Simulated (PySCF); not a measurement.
# C5H11N: a tour of settings

Which settings matter for C5H11N (`C=C(C)CNC`)?

Programs: PySCF 2.14.0, with density-fitted response routines of our own. Each step states its level of theory. These are calculated values for one molecule in the gas phase, unless marked as measured. Atoms count from 0, in the outputs and in this text.

## Step 1: Starting geometry

17 atoms, charge 0, multiplicity 1; geometry from: GFN2-xTB.

Bonds of the start (Å): C0–C1 1.32, C1–C2 1.50, C1–C3 1.50, C3–N4 1.46, N4–C5 1.45, C0–H6 1.08, C0–H7 1.08, C2–H8 1.09, C2–H9 1.09, C2–H10 1.09, C3–H11 1.10, C3–H12 1.10, N4–H13 1.02, C5–H14 1.10, C5–H15 1.09, C5–H16 1.09.

## Step 2: Nuclear shieldings: PBE0/pcSseg-1

Job settings and geometry (Å):

```
{"job": {"kind": "nmr", "xc": "PBE0", "basis": "pcSseg-1"}, "charge": 0, "multiplicity": 1}
C     -1.641626    -0.619409    -1.332046
C     -1.112883    -0.076495    -0.247792
C     -1.840890     0.026788     1.055144
C      0.287271     0.473819    -0.227945
N      1.096742    -0.258883     0.736076
C      2.461994     0.214871     0.798119
H     -2.642935    -1.016392    -1.336908
H     -1.102071    -0.683354    -2.262503
H     -2.779789    -0.519277     1.027321
H     -2.048453     1.072313     1.281725
H     -1.212626    -0.364633     1.852550
H      0.719033     0.449349    -1.244128
H      0.265318     1.519128     0.102417
H      1.086952    -1.245729     0.491049
H      2.984918     0.182574    -0.170743
H      3.014792    -0.390948     1.513928
H      2.457254     1.248308     1.147105
```

With the program's defaults for keys left out, this is: GIAO PBE0/pcSseg-1 NMR shielding, non-relativistic, gas phase.

The run is started by

```
$ OMP_NUM_THREADS=1 python probes_run.py task.json out
```

One launch serves the whole session: the jobs run in the order shown.

The program printed:

```text
coarse grid: 13312 points
cycle   1  E = -251.4525214991  dE =  5.331e-01  |g| = 4.149e-01  |ddm| = 3.494e+00
cycle   2  E = -251.4516849349  dE =  8.366e-04  |g| = 4.342e-01  |ddm| = 8.107e-01
cycle   3  E = -251.4987061098  dE = -4.702e-02  |g| = 4.841e-02  |ddm| = 4.305e-01
cycle   4  E = -251.4990365076  dE = -3.304e-04  |g| = 2.540e-02  |ddm| = 5.261e-02
cycle   5  E = -251.4991691481  dE = -1.326e-04  |g| = 4.742e-03  |ddm| = 2.295e-02
cycle   6  E = -251.4991728808  dE = -3.733e-06  |g| = 2.581e-03  |ddm| = 6.130e-03
final grid: 126128 points
cycle   7  E = -251.5336418400  dE = -3.764e-05  |g| = 8.874e-03  |ddm| = 3.125e-02
cycle   8  E = -251.5336348359  dE =  7.004e-06  |g| = 1.050e-02  |ddm| = 1.575e-02
cycle   9  E = -251.5336612363  dE = -2.640e-05  |g| = 1.475e-03  |ddm| = 8.546e-03
cycle  10  E = -251.5336617725  dE = -5.362e-07  |g| = 2.119e-04  |ddm| = 1.334e-03
cycle  11  E = -251.5336617812  dE = -8.695e-09  |g| = 1.166e-04  |ddm| = 3.022e-04
cycle  12  E = -251.5336617841  dE = -2.897e-09  |g| = 1.602e-05  |ddm| = 1.029e-04
cycle  13  E = -251.5336617841  dE = -5.224e-11  |g| = 1.806e-06  |ddm| = 1.635e-05
converged SCF energy = -251.5336617841

GIAO shielding tensors (ppm)
atom      isotropic    diamagn.    paramagn.     s11        s22        s33       span
  0 C       69.984     253.084    -183.099    -31.450     97.532    143.871    175.321
  1 C       30.636     261.132    -230.495    -91.334     24.052    159.190    250.524
  2 C      163.239     245.986     -82.747    146.760    155.943    187.015     40.255
  3 C      122.455     248.319    -125.865     99.861    122.253    145.250     45.390
  4 N      214.680     321.436    -106.756    174.248    211.380    258.411     84.163
  5 C      146.687     243.300     -96.613    120.788    134.621    184.653     63.865
  6 H       26.650      30.889      -4.239     23.955     25.251     30.744      6.789
  7 H       26.551      32.478      -5.927     23.514     25.316     30.823      7.309
  8 H       30.060      29.642       0.418     26.253     28.755     35.170      8.917
  9 H       29.990      28.852       1.137     26.397     27.867     35.705      9.308
 10 H       28.875      29.910      -1.035     23.500     30.106     33.017      9.517
 11 H       28.511      33.644      -5.133     25.264     27.541     32.727      7.463
 12 H       28.694      32.701      -4.007     26.240     27.693     32.149      5.909
 13 H       32.082      35.420      -3.337     23.648     33.015     39.584     15.935
 14 H       29.128      28.699       0.430     24.728     26.998     35.659     10.931
 15 H       28.756      27.856       0.900     24.321     26.518     35.429     11.108
 16 H       29.248      28.920       0.329     25.053     27.448     35.244     10.191
```

It took 19 s on 1 thread of Arm Neoverse V1, shared host; peak memory 0.71 GiB.

Shifts follow as δ = σ(reference) − σ, with reference shieldings (ppm) from runs at the same level and on the same kind of geometry: ¹H TMS 31.72, ¹³C TMS 186.9, ¹⁵N NH3 267.7. The references are single molecules in the gas phase, so shifts against H2O, NH3, PH3, H3PO4 or CFCl3 are not on the usual liquid scales and can be off by tens of ppm. Atoms listed in one row are averaged.

| atoms | environment | σ (ppm) | δ (ppm) | δ scaled to CDCl3 |
| --- | --- | --- | --- | --- |
| C1 | fully substituted alkene carbon | 30.6 | 156.3 | 150.6 |
| C0 | terminal =CH2 carbon | 70.0 | 116.9 | 112.2 |
| C3 | allylic sp3 CH2 bonded to N | 122.5 | 64.5 | 61.0 |
| C5 | methyl carbon bonded to N | 146.7 | 40.2 | 37.4 |
| C2 | allylic methyl carbon | 163.2 | 23.7 | 21.2 |
| H7 | hydrogen on a terminal =CH2 carbon | 26.55 | 5.17 | 4.98 |
| H6 | hydrogen on a terminal =CH2 carbon | 26.65 | 5.07 | 4.88 |
| H11, H12 | hydrogen on an allylic sp3 CH2 bonded to N | 28.60 | 3.11 | 3.04 |
| H14, H15, H16 | hydrogen on a methyl carbon bonded to N | 29.04 | 2.67 | 2.62 |
| H8, H9, H10 | hydrogen on an allylic methyl carbon | 29.64 | 2.08 | 2.06 |
| H13 | hydrogen on an amine nitrogen | 32.08 | -0.37 | – |
| N4 | amine nitrogen | 214.7 | 53.0 | – |

The scaled column applies a straight-line fit of computed shieldings to shifts measured in CDCl3 (root-mean-square error 0.16 ppm for H, 1.9 ppm for C).

Charges from the same density, by scheme (e):

| atoms | Mulliken | IAO | Hirshfeld | ESP fit |
| --- | --- | --- | --- | --- |
| C0 | -0.06 | -0.35 | -0.12 | -0.60 |
| C1 | -0.49 | 0.03 | 0.01 | 0.07 |
| C2 | -0.13 | -0.43 | -0.12 | -0.20 |
| C3 | 0.05 | -0.15 | -0.03 | 0.10 |
| N4 | -0.52 | -0.41 | -0.16 | -0.48 |
| C5 | -0.11 | -0.30 | -0.07 | -0.34 |

Mayer bond orders: C0–C1 1.98, C1–C2 1.04, C1–C3 1.04, C3–N4 0.97, N4–C5 1.00.

## Step 3: TDDFT and polarisability: PBE0/def2-SVPD

The job, as its differences from that of step 2:

```diff
@@ -1,2 +1,2 @@
-{"job": {"kind": "nmr", "xc": "PBE0", "basis": "pcSseg-1"}, "charge": 0, "multiplicity": 1}
+{"job": {"kind": "uv", "xc": "PBE0", "basis": "def2-SVPD", "nstates": 6, "ntriplets": 2}, "charge": 0, "multiplicity": 1}
 C     -1.641626    -0.619409    -1.332046
```

Method: TDDFT PBE0/def2-SVPD, vertical, gas phase, core orbitals frozen in the response.

The program printed:

```text
coarse grid: 13312 points
cycle   1  E = -251.3228073680  dE =  4.741e-01  |g| = 3.938e-01  |ddm| = 6.772e+00
cycle   2  E = -251.3203901090  dE =  2.417e-03  |g| = 4.214e-01  |ddm| = 1.696e+00
cycle   3  E = -251.3660850456  dE = -4.569e-02  |g| = 5.109e-02  |ddm| = 7.599e-01
cycle   4  E = -251.3664831607  dE = -3.981e-04  |g| = 2.695e-02  |ddm| = 1.079e-01
cycle   5  E = -251.3666401916  dE = -1.570e-04  |g| = 5.197e-03  |ddm| = 4.861e-02
cycle   6  E = -251.3666452162  dE = -5.025e-06  |g| = 2.752e-03  |ddm| = 1.413e-02
final grid: 126128 points
cycle   7  E = -251.4004115383  dE = -4.463e-05  |g| = 8.594e-03  |ddm| = 1.930e-01
cycle   8  E = -251.4004030029  dE =  8.535e-06  |g| = 1.052e-02  |ddm| = 3.374e-02
cycle   9  E = -251.4004302431  dE = -2.724e-05  |g| = 1.483e-03  |ddm| = 1.586e-02
cycle  10  E = -251.4004307955  dE = -5.524e-07  |g| = 2.297e-04  |ddm| = 2.570e-03
cycle  11  E = -251.4004308060  dE = -1.049e-08  |g| = 1.289e-04  |ddm| = 6.926e-04
cycle  12  E = -251.4004308097  dE = -3.686e-09  |g| = 1.950e-05  |ddm| = 2.343e-04
cycle  13  E = -251.4004308097  dE = -8.515e-11  |g| = 2.681e-06  |ddm| = 5.345e-05
converged SCF energy = -251.4004308097

Static polarisability (au): isotropic 72.259, principal 58.712 71.597 86.467

Singlet excitations
state   eV       nm        f      main configurations
  1   5.7105    217.1   0.00002   H->L 0.98
  2   6.0773    204.0   0.00462   H->L+1 0.92
  3   6.8150    181.9   0.00445   H->L+2 0.81
  4   6.9227    179.1   0.03726   H-1->L+1 0.35, H->L+3 0.22, H-1->L 0.16
  5   6.9418    178.6   0.02232   H->L+3 0.43, H-1->L+1 0.29, H->L+4 0.19
  6   7.2491    171.0   0.05476   H->L+4 0.59, H->L+3 0.21, H-1->L 0.10

Triplet excitations (Tamm-Dancoff, eV): 4.4334 5.5829
```

Wall time 32 s (1 thread of Arm Neoverse V1, shared host); peak memory 0.83 GiB.

Frontier orbitals and where they lie:

| orbital | eV | atoms |
| --- | --- | --- |
| HOMO−3 | -10.21 | C2 28 %, C0 16 %, C1 15 % |
| HOMO−2 | -9.35 | C1 21 %, C3 19 %, C2 14 % |
| HOMO−1 | -7.27 | C0 38 %, C1 33 %, C2 7 % |
| HOMO | -6.52 | N4 59 %, C5 10 %, C3 9 % |
| LUMO | 0.41 | C0 29 %, C1 28 %, H6 6 % |
| LUMO+1 | 0.79 | C5 16 %, C0 13 %, C2 8 % |
| LUMO+2 | 1.31 | C5 20 %, C0 13 %, C2 10 % |

With each of the 6 states as a Gaussian band of 0.4 eV half-width at 1/e, the curve within the window shown has maxima at 175 nm (ε 4,100) L/(mol cm). Beyond the last state computed it falls off for lack of states. The curve at chosen wavelengths:

```csv
nm,ε (L/mol/cm)
164,1490
167,2450
170,3354
173,3937
176,4049
180,3493
183,2744
186,1942
189,1257
192,769
195,475
198,323
201,253
205,208
208,179
211,146
214,112
217,81
220,54
223,34
226,21
230,10
233,5
236,3
239,1
242,1
```

Ground-state properties from the same run:

| property | computed |
| --- | --- |
| dipole moment (D) | 0.71 |
| polarisability (Å³) | 10.71 |
| HOMO–LUMO gap (eV) | 6.93 |
| −ε(HOMO) (eV) | 6.52 |

## Step 4: J couplings: PBE0/6-31G*

The job, as its differences from that of step 3:

```diff
@@ -1,2 +1,2 @@
-{"job": {"kind": "uv", "xc": "PBE0", "basis": "def2-SVPD", "nstates": 6, "ntriplets": 2}, "charge": 0, "multiplicity": 1}
+{"job": {"kind": "j", "xc": "PBE0", "basis": "6-31G*", "scf": {"conv": 0.001, "max_cycle": 83}}, "charge": 0, "multiplicity": 1}
 C     -1.641626    -0.619409    -1.332046
```

Method: PBE0/6-31G* indirect spin-spin coupling, non-relativistic, gas phase.

The program printed:

```text
final grid: 126128 points
cycle   1  E = -251.5087459299  dE =  5.334e-01  |g| = 4.208e-01  |ddm| = 3.526e+00
cycle   2  E = -251.5108937964  dE = -2.148e-03  |g| = 4.230e-01  |ddm| = 9.422e-01
cycle   3  E = -251.5569250699  dE = -4.603e-02  |g| = 4.699e-02  |ddm| = 5.024e-01
cycle   4  E = -251.5572756987  dE = -3.506e-04  |g| = 2.300e-02  |ddm| = 5.799e-02
converged SCF energy = -251.5572756987

Indirect spin-spin couplings (Hz)
  i      j    bonds     total        FC       PSO       DSO        SD
  0 C    1 C    1     90.279    98.267    -8.177     0.189         -
  0 C    2 C    2     -0.182     0.083    -0.214    -0.051         -
  0 C    3 C    2      0.407     0.618    -0.188    -0.023         -
  0 C    4 N    3     -2.253    -2.182    -0.096     0.019     0.005
  0 C    6 H    1    161.751   160.798     0.234     0.720         -
  0 C    7 H    1    160.920   159.952     0.239     0.729         -
  0 C    8 H    3      4.560     4.841    -0.287     0.006         -
  0 C    9 H    3      8.495     8.727     0.140    -0.371         -
  0 C   10 H    3      8.460     8.688     0.201    -0.429         -
  0 C   11 H    3      4.184     4.390    -0.282     0.077         -
  0 C   12 H    3      7.322     7.530     0.176    -0.384         -
  0 C   13 H    4     -0.268    -0.304     0.029     0.007         -
  1 C    2 C    1     53.155    54.024    -1.095     0.227         -
  1 C    3 C    1     55.901    56.663    -1.033     0.271         -
  1 C    4 N    2     -0.555    -0.675     0.088    -0.022     0.053
  1 C    5 C    3      5.734     5.767     0.032    -0.064         -
  1 C    6 H    2     -5.333    -3.509    -1.403    -0.420         -
  1 C    7 H    2     -5.258    -3.416    -1.424    -0.418         -
  1 C    8 H    2     -4.026    -3.678    -0.245    -0.103         -
  1 C    9 H    2     -9.460    -9.425     0.003    -0.038         -
  1 C   10 H    2     -9.448    -9.369    -0.068    -0.011         -
  1 C   11 H    2     -1.609    -1.319    -0.280    -0.011         -
  1 C   12 H    2     -8.455    -8.418    -0.070     0.033         -
  1 C   13 H    3      1.232     1.082    -0.057     0.207         -
  1 C   14 H    4     -0.461    -0.383     0.120    -0.198         -
  1 C   15 H    4      0.607     0.700     0.174    -0.266         -
  2 C    3 C    2      0.059     0.142    -0.094     0.012         -
  2 C    4 N    3     -1.583    -1.615     0.038    -0.011     0.005
  2 C    5 C    4     -0.157    -0.146     0.038    -0.050         -
  2 C    6 H    3      5.654     5.759    -0.077    -0.027         -
  2 C    7 H    3      8.979     9.248     0.241    -0.509         -
  2 C    8 H    1    140.591   138.884     0.970     0.736         -
  2 C    9 H    1    139.804   138.029     1.028     0.747         -
  2 C   10 H    1    144.499   142.885     0.848     0.767         -
  2 C   11 H    3      3.844     3.997     0.289    -0.442         -
  2 C   12 H    3      2.114     2.042     0.025     0.047         -
  2 C   13 H    4     -0.235    -0.226     0.047    -0.056         -
  2 C   14 H    5      0.361     0.444     0.164    -0.247         -
  3 C    4 N    1     -9.797    -9.359     0.169    -0.099    -0.507
  3 C    5 C    2     -0.787    -0.579    -0.198    -0.010         -
  3 C    6 H    3      9.680     9.909     0.222    -0.451         -
  3 C    7 H    3      6.042     6.097    -0.128     0.073         -
  3 C    8 H    3      5.588     5.737     0.263    -0.412         -
  3 C    9 H    3      1.911     1.903    -0.010     0.018         -
  3 C   10 H    3      2.176     2.152    -0.060     0.083         -
  3 C   11 H    1    145.138   143.719     0.341     1.078         -
  3 C   12 H    1    152.380   150.982     0.319     1.079         -
  3 C   13 H    2     -1.391    -1.329     0.160    -0.222         -
  3 C   14 H    3      2.530     2.542    -0.038     0.026         -
  3 C   15 H    3     10.606    10.840     0.262    -0.497         -
  3 C   16 H    3      1.344     1.378    -0.064     0.029         -
  4 N    5 C    1     -9.186    -8.695     0.082    -0.080    -0.493
  4 N    6 H    4      0.791     0.769    -0.097     0.113     0.006
  4 N    7 H    4      0.938     0.882    -0.030     0.055     0.030
  4 N    9 H    4      0.633     0.610    -0.015     0.034     0.005
  4 N   10 H    4      0.421     0.462     0.113    -0.176     0.023
  4 N   11 H    2      0.079     0.104    -0.116     0.070     0.020
  4 N   12 H    2     -0.595    -0.471    -0.145     0.016     0.005
  4 N   13 H    1    -67.170   -64.383    -2.274    -0.437    -0.075
  4 N   14 H    2     -0.221    -0.178    -0.167     0.108     0.017
  4 N   15 H    2     -1.572    -1.507    -0.149     0.071     0.012
  4 N   16 H    2     -1.351    -1.246    -0.163     0.060    -0.002
  5 C    6 H    5      0.237     0.329     0.177    -0.269         -
  5 C   11 H    3      2.371     2.376     0.002    -0.006         -
  5 C   12 H    3      1.409     1.420    -0.019     0.008         -
  5 C   13 H    2     -1.469    -1.356     0.269    -0.382         -
  5 C   14 H    1    138.151   136.757     0.644     0.749         -
  5 C   15 H    1    143.586   142.238     0.630     0.717         -
  5 C   16 H    1    145.846   144.525     0.572     0.749         -
  6 H    7 H    2     -3.537    -2.253     2.003    -3.287         -
  6 H    9 H    4     -3.992    -3.462     0.504    -1.034         -
  6 H   10 H    4     -3.140    -2.513     0.705    -1.333         -
  6 H   11 H    4     -0.708     0.046     0.836    -1.590         -
  6 H   12 H    4     -2.318    -1.594     0.947    -1.671         -
  6 H   14 H    6     -0.356    -0.004     0.508    -0.860         -
  6 H   15 H    6     -0.221     0.146     0.554    -0.922         -
  6 H   16 H    6     -0.343     0.045     0.606    -0.995         -
  7 H    8 H    4     -0.720     0.100     0.880    -1.700         -
  7 H    9 H    4     -4.094    -3.334     0.947    -1.707         -
  7 H   10 H    4     -2.675    -1.907     0.991    -1.759         -
  7 H   12 H    4     -2.767    -2.230     0.606    -1.143         -
  7 H   15 H    6     -0.274     0.030     0.462    -0.765         -
  7 H   16 H    6     -0.266     0.019     0.448    -0.733         -
  8 H    9 H    2    -16.811   -15.716     1.411    -2.506         -
  8 H   10 H    2    -15.670   -14.543     1.373    -2.500         -
  8 H   11 H    4      0.949     1.621     1.078    -1.750         -
  8 H   12 H    4     -0.752    -0.138     0.940    -1.554         -
  8 H   13 H    5     -0.247     0.049     0.394    -0.690         -
  8 H   14 H    6     -0.282     0.119     0.663    -1.065         -
  8 H   15 H    6     -0.259     0.081     0.538    -0.879         -
  8 H   16 H    6     -0.354     0.004     0.582    -0.940         -
  9 H   10 H    2    -21.487   -20.543     1.323    -2.267         -
  9 H   11 H    4     -0.742    -0.182     0.849    -1.409         -
  9 H   12 H    4     -1.325    -1.723    -0.866     1.264         -
  9 H   13 H    5     -0.441     0.079     0.844    -1.364         -
  9 H   14 H    6     -0.334    -0.005     0.569    -0.897         -
  9 H   15 H    6     -0.324    -0.029     0.472    -0.767         -
 10 H   11 H    4     -1.044    -0.385     1.031    -1.690         -
 10 H   12 H    4     -1.369    -1.234    -0.014    -0.121         -
 10 H   13 H    5      0.414     0.161    -0.490     0.742         -
 10 H   14 H    6     -0.317    -0.001     0.611    -0.927         -
 11 H   12 H    2    -13.083   -12.342     0.932    -1.673         -
 11 H   13 H    3      1.305     1.721     0.213    -0.628         -
 11 H   14 H    4      1.074     0.665    -0.952     1.361         -
 11 H   15 H    4     -1.356    -0.649     0.942    -1.649         -
 11 H   16 H    4      0.268     0.600     0.251    -0.583         -
 12 H   13 H    3     12.065    13.382     2.165    -3.482         -
 12 H   14 H    4      0.284     0.601     0.231    -0.548         -
 12 H   15 H    4     -0.604     0.095     0.960    -1.659         -
 12 H   16 H    4      0.335    -0.166    -1.072     1.572         -
 13 H   14 H    3      0.985     1.554     0.329    -0.898         -
 13 H   15 H    3      2.100     2.475     0.087    -0.462         -
 13 H   16 H    3     12.500    13.939     2.174    -3.613         -
 14 H   15 H    2    -13.527   -12.350     1.343    -2.520         -
 14 H   16 H    2    -13.566   -12.469     1.270    -2.368         -
 15 H   16 H    2    -17.332   -16.115     1.327    -2.544         -
```

It took 14 s on 1 thread of Arm Neoverse V1, shared host; peak memory 0.57 GiB.

It converged, yet the result is unsound: the SCF threshold of 0.001 Eh is far too loose. Its HOMO lies at -6.13 eV, against -6.44 eV in step 2 (PBE0/pcSseg-1), a different level, so the two don't compare directly.

(Continued in part 2 of 2.)
